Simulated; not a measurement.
Stretching the B1–F2 bond in BF (multiplicity 1 held). Energies count from the point at 1.265 Å.


Restricted levels (R-, RO-) in cc, def2 and unpolarised 6-31G sets keep to the state of the molecule at rest. U- levels take the lowest unrestricted solution at each point, which mixes spins at long bonds. Full CI gives the lowest state of the spin. Levels need not reach the same state.

Correlated levels freeze the cores.

The values were computed with Gaussian orbitals. Each number belongs to the level named beside it.

The comparison value is 608.8 kJ/mol (FCI/6-31G). Full CI is exact for the correlated electrons in its own basis alone.

Q: Order these levels by the size of their error in the energy at R = 5.060 Å, against full CI in the same basis, smallest first: R-CCSDT(Q)/6-31G, R-SCS-MP2/6-31G, U-SCS-MP2/6-31G, R-HF/6-31G, U-CCSD(T)/6-31G. Give each level's value less the comparison value.

A: U-CCSD(T)/6-31G (-1.0 kJ/mol), U-SCS-MP2/6-31G (11.8 kJ/mol), R-CCSDT(Q)/6-31G (31.0 kJ/mol), R-SCS-MP2/6-31G (120.2 kJ/mol), R-HF/6-31G (325.8 kJ/mol)

At this length restricted coupled cluster, here R-CCSDT(Q), ends too high: that is a failure of the method on a closed-shell reference, not the true energy of the stretched bond.

Doubts at one or more of the structures used: other coupled-cluster roots lie near (R-CCSDT(Q)/6-31G); T1 above 0.05 (R-CCSDT(Q)/6-31G); a restricted determinant that unrestricted orbitals would lower (R-CCSDT(Q)/6-31G, R-SCS-MP2/6-31G, R-HF/6-31G); a spin-contaminated determinant (U-SCS-MP2/6-31G, U-CCSD(T)/6-31G).
